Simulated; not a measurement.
in.yaml

```yaml
crystal:
  periodic: [false, false, false]
  atoms:
    - {symbol: W, position_ang: [0.000000, 0.000000, 0.000000]}
    - {symbol: Ge, position_ang: [0.000000, 0.000000, 2.449800]}
basis:
  gaussian: {orbitals: def2-SVP}
total_charge: 1
magnetization: {spin_polarized: false, initial_magnetization: 1}
correlation: {method: ccsd_t, electrons: outside_noble_gas}
```

```sh
$ dft run in.yaml --threads 1 --pin off --events-out ev --progress --plain --max-ram 2393MiB
```

Log:

```
630 factors; integrals over basis functions are off by at most 4.1e-4 eV
mean field evaluation 1: about -58259.6441 eV, gradient 1.6e1 eV
mean field evaluation 2: about -58259.7122 eV, gradient 1.5e1 eV
mean field evaluation 4: about -58260.5904 eV, gradient 3.5e0 eV
mean field evaluation 8: about -58260.7496 eV, gradient 1.2e0 eV
mean field evaluation 16: about -58260.8133 eV, gradient 1.3e-2 eV
mean field evaluation 32: about -58261.5253 eV, gradient 2.3e-6 eV
mean field evaluation 64: about -58260.8133 eV, gradient 2.8e-3 eV
mean field evaluation 96: about -58260.9204 eV, gradient 1.3e0 eV
mean field evaluation 128: about -58261.5151 eV, gradient 4.3e-1 eV
mean field evaluation 160: about -58260.7379 eV, gradient 2.9e-3 eV
...
cycle  17  -5.76468289 eV  change    6.3e-5 eV  update   2.8e-4
cycle  18  -5.76455719 eV  change    1.3e-4 eV  update   1.6e-4
cycle  19  -5.76475682 eV  change   -2.0e-4 eV  update   1.0e-4
cycle  20  -5.76492196 eV  change   -1.7e-4 eV  update   6.4e-5
cycle  21  -5.76504126 eV  change   -1.2e-4 eV  update   3.8e-5
cycle  22  -5.76507171 eV  change   -3.0e-5 eV  update   2.2e-5
cycle  23  -5.76510528 eV  change   -3.4e-5 eV  update   1.4e-5
cycle  24  -5.76512635 eV  change   -2.1e-5 eV  update   6.9e-6
cycle  25  -5.76513126 eV  change   -4.9e-6 eV  update   3.9e-6
cycle  26  -5.76513739 eV  change   -6.1e-6 eV  update   2.4e-6
perturbative correction -0.49474458 eV, -0.0181815280 hartree
Total energy: -58267.78515435 eV, -2141.3016090992 hartree
```

Ran on 1 thread of Arm Neoverse V2, shared host: 93 s wall, 0.17 GiB peak host memory.
